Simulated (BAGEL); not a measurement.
# C3H7N (allylamine): HF/cc-pVDZ (density fitting with qzvpp-jkfit)

What is the energy change on altering one bond length of C3H7N (allylamine) at HF/cc-pVDZ (density fitting with qzvpp-jkfit)? 

The calculation is run with BAGEL 1.2.2.

## (1) The molecule

C3H7N has 11 atoms, charge 0, and is taken as a singlet. As SMILES, `C=CCN`. The shape is that of a PBE0-D4/def2-TZVP optimisation. This is one conformer, not always the lowest.

Bond lengths: C1–C2 1.324 Å, C2–C3 1.493 Å, C3–N4 1.460 Å, C1–H5 1.084 Å, C1–H6 1.086 Å, C2–H7 1.090 Å, C3–H8 1.104 Å, C3–H9 1.094 Å, N4–H10 1.013 Å, N4–H11 1.013 Å. Some angles: C1–C2–C3 125.0°, C2–C3–N4 110.9°, C1–C2–H7 119.2°, C3–C2–H7 115.8°, C2–C1–H5 121.7°, C2–C1–H6 121.3°, C2–C3–H8 108.2°, C2–C3–H9 109.2°, N4–C3–H8 113.1°, N4–C3–H9 108.5°.

## (2) The energy at HF/cc-pVDZ (density fitting with qzvpp-jkfit)

calc.json

```json
{ "bagel" : [

{
  "title" : "molecule",
  "basis" : "cc-pvdz.json",
  "df_basis" : "qzvpp-jkfit",
  "angstrom" : true,
  "geometry" : [
    { "atom" : "C", "xyz" : [      -1.453500,       1.148100,       0.066900 ] },
    { "atom" : "C", "xyz" : [      -0.784900,       0.007900,       0.141900 ] },
    { "atom" : "C", "xyz" : [       0.695900,      -0.109000,       0.287800 ] },
    { "atom" : "N", "xyz" : [       1.260500,      -0.926300,      -0.781800 ] },
    { "atom" : "H", "xyz" : [      -2.533800,       1.169900,      -0.018000 ] },
    { "atom" : "H", "xyz" : [      -0.941600,       2.105200,       0.088300 ] },
    { "atom" : "H", "xyz" : [      -1.333700,      -0.933200,       0.111900 ] },
    { "atom" : "H", "xyz" : [       0.913400,      -0.503600,       1.295300 ] },
    { "atom" : "H", "xyz" : [       1.142700,       0.887900,       0.235000 ] },
    { "atom" : "H", "xyz" : [       2.254700,      -1.053000,      -0.637100 ] },
    { "atom" : "H", "xyz" : [       0.845600,      -1.850900,      -0.769800 ] }
  ]
},

{ "title" : "hf" },

{ "title" : "print", "file" : "orbitals.molden", "orbitals" : true }

]}
```

The basis set cc-pVDZ is read from a file made from the Basis Set Exchange's data (not shown).

On the command line:

```console
$ BAGEL_NUM_THREADS=1 BAGEL calc.json > calc.out
```

Output:

```text
* using 1 threads per process

  ===============================================================
  ===============================================================

  *** Geometry ***

  { "atom" : "C", "xyz" : [     -2.746717,      2.169595,      0.126423 ] },
  { "atom" : "C", "xyz" : [     -1.483246,      0.014929,      0.268152 ] },
  { "atom" : "C", "xyz" : [      1.315060,     -0.205980,      0.543863 ] },
  { "atom" : "N", "xyz" : [      2.382000,     -1.750453,     -1.477388 ] },
  { "atom" : "H", "xyz" : [     -4.788188,      2.210791,     -0.034015 ] },
  { "atom" : "H", "xyz" : [     -1.779366,      3.978251,      0.166863 ] },
  { "atom" : "H", "xyz" : [     -2.520328,     -1.763492,      0.211460 ] },
  { "atom" : "H", "xyz" : [      1.726076,     -0.951666,      2.447762 ] },
  { "atom" : "H", "xyz" : [      2.159390,      1.677888,      0.444086 ] },
  { "atom" : "H", "xyz" : [      4.260765,     -1.989882,     -1.203945 ] },
  { "atom" : "H", "xyz" : [      1.597952,     -3.497694,     -1.454711 ] },

  Number of auxiliary basis functions:      428

  Since a DF basis is specified, we compute 2- and 3-index integrals:
    o Being stored without compression. Storage requirement is 0.028 GB

  Number of basis functions:       91
  Number of electrons      :       32

    * METHOD: MOLECULE                             0.23

  *** RHF ***

  === Nuclear Repulsion ===
   118.0277622794

      * DIIS with orbital gradients will be used.

  === RHF iteration (cc-pvdz.json) ===
      0       -171.90763624          0.01603061           0.05
      1       -172.06925849          0.00791984           0.05
      2       -172.10411983          0.00159168           0.05
      3       -172.10598384          0.00034280           0.05
      4       -172.10605748          0.00007801           0.05
      5       -172.10606348          0.00002364           0.05
      6       -172.10606419          0.00001343           0.05
      7       -172.10606438          0.00000339           0.05
      8       -172.10606440          0.00000120           0.05
      9       -172.10606440          0.00000039           0.05
     10       -172.10606440          0.00000015           0.05
     11       -172.10606440          0.00000006           0.05
     12       -172.10606440          0.00000002           0.05
     13       -172.10606440          0.00000001           0.05
     14       -172.10606440          0.00000000           0.05
    * SCF iteration converged.

    * Permanent dipole moment:
           (   -0.185510,     0.318311,    -0.439902) a.u.

    * METHOD: HF                                   0.87

    * METHOD: PRINT                                0.02

  ===============================================================
```

It took 1.3 s on 1 thread of Arm Neoverse V1, shared host; peak memory 0.11 GiB.

## (3) The distorted shape, same level

hf.json

```json
{ "bagel" : [

{
  "title" : "molecule",
  "basis" : "cc-pvdz.json",
  "df_basis" : "qzvpp-jkfit",
  "angstrom" : true,
  "geometry" : [
    { "atom" : "C", "xyz" : [      -0.913325,       1.137200,       0.109352 ] },
    { "atom" : "C", "xyz" : [      -0.244725,      -0.003000,       0.184352 ] },
    { "atom" : "C", "xyz" : [       1.236075,      -0.119900,       0.330252 ] },
    { "atom" : "N", "xyz" : [       1.800675,      -0.937200,      -0.739348 ] },
    { "atom" : "H", "xyz" : [      -2.533800,       1.169900,      -0.018000 ] },
    { "atom" : "H", "xyz" : [      -0.401425,       2.094300,       0.130752 ] },
    { "atom" : "H", "xyz" : [      -0.793525,      -0.944100,       0.154352 ] },
    { "atom" : "H", "xyz" : [       1.453575,      -0.514500,       1.337752 ] },
    { "atom" : "H", "xyz" : [       1.682875,       0.877000,       0.277452 ] },
    { "atom" : "H", "xyz" : [       2.794875,      -1.063900,      -0.594648 ] },
    { "atom" : "H", "xyz" : [       1.385775,      -1.861800,      -0.727348 ] }
  ]
},

{
  "title" : "hf"
},

{
  "title" : "print",
  "file" : "orbitals.molden",
  "orbitals" : true
}

]}
```

The basis set cc-pVDZ is read from a file made from the Basis Set Exchange's data (not shown).

On the command line:

```console
$ BAGEL_NUM_THREADS=1 BAGEL hf.json > hf.out
```

Output:

```text
* using 1 threads per process

  ===============================================================
  ===============================================================

  *** Geometry ***

  { "atom" : "C", "xyz" : [     -1.725934,      2.148997,      0.206645 ] },
  { "atom" : "C", "xyz" : [     -0.462463,     -0.005669,      0.348375 ] },
  { "atom" : "C", "xyz" : [      2.335843,     -0.226578,      0.624086 ] },
  { "atom" : "N", "xyz" : [      3.402783,     -1.771051,     -1.397165 ] },
  { "atom" : "H", "xyz" : [     -4.788188,      2.210791,     -0.034015 ] },
  { "atom" : "H", "xyz" : [     -0.758583,      3.957653,      0.247085 ] },
  { "atom" : "H", "xyz" : [     -1.499545,     -1.784090,      0.291683 ] },
  { "atom" : "H", "xyz" : [      2.746859,     -0.972264,      2.527985 ] },
  { "atom" : "H", "xyz" : [      3.180173,      1.657290,      0.524308 ] },
  { "atom" : "H", "xyz" : [      5.281548,     -2.010480,     -1.123722 ] },
  { "atom" : "H", "xyz" : [      2.618735,     -3.518292,     -1.374489 ] },

  Number of auxiliary basis functions:      428

  Since a DF basis is specified, we compute 2- and 3-index integrals:
    o Being stored without compression. Storage requirement is 0.028 GB

  Number of basis functions:       91
  Number of electrons      :       32

    * METHOD: MOLECULE                             0.21

  *** RHF ***

  === Nuclear Repulsion ===
   116.4416695847

      * DIIS with orbital gradients will be used.

  === RHF iteration (cc-pvdz.json) ===
      0       -171.80991307          0.01623582           0.04
      1       -171.97494576          0.00850143           0.04
      2       -172.01564898          0.00162426           0.05
      3       -172.01784497          0.00035457           0.04
      4       -172.01793120          0.00010692           0.05
      5       -172.01794593          0.00004436           0.04
      6       -172.01794829          0.00001699           0.04
      7       -172.01794876          0.00000630           0.04
      8       -172.01794881          0.00000202           0.04
      9       -172.01794882          0.00000073           0.04
     10       -172.01794882          0.00000028           0.04
     11       -172.01794882          0.00000014           0.04
     12       -172.01794882          0.00000005           0.05
     13       -172.01794882          0.00000002           0.04
     14       -172.01794882          0.00000001           0.04
    * SCF iteration converged.

    * Permanent dipole moment:
           (   -0.456487,     0.388537,    -0.459586) a.u.

    * METHOD: HF                                   0.81

    * METHOD: PRINT                                0.02

  ===============================================================
```

Run time: 1.2 s. Hardware: 1 thread of Arm Neoverse V1, shared host; peak memory 0.11 GiB.

## (4) Summary of results

At HF/cc-pVDZ (density fitting with qzvpp-jkfit):

| quantity | value |
| --- | --- |
| first shape: total energy | -172.10606 Eh |
| first shape: dipole moment | 1.46 D |
| first shape: HOMO energy | -9.81 eV |
| first shape: LUMO energy | 4.54 eV |
| first shape: HOMO–LUMO gap | 14.35 eV |
| distorted shape: total energy | -172.01795 Eh |
| distorted shape: dipole moment | 1.92 D |
| distorted shape: HOMO energy | -10.05 eV |
| distorted shape: LUMO energy | 3.74 eV |
| distorted shape: HOMO–LUMO gap | 13.79 eV |
| energy change with the C1–H5 bond stretched from 1.084 to 1.626 Å | 2.398 eV |

What this shows: With the C1–H5 bond stretched from 1.084 to 1.626 Å the energy rises by 2.40 eV (55 kcal/mol). The first shape isn't relaxed at this level, so the change isn't measured from a minimum.
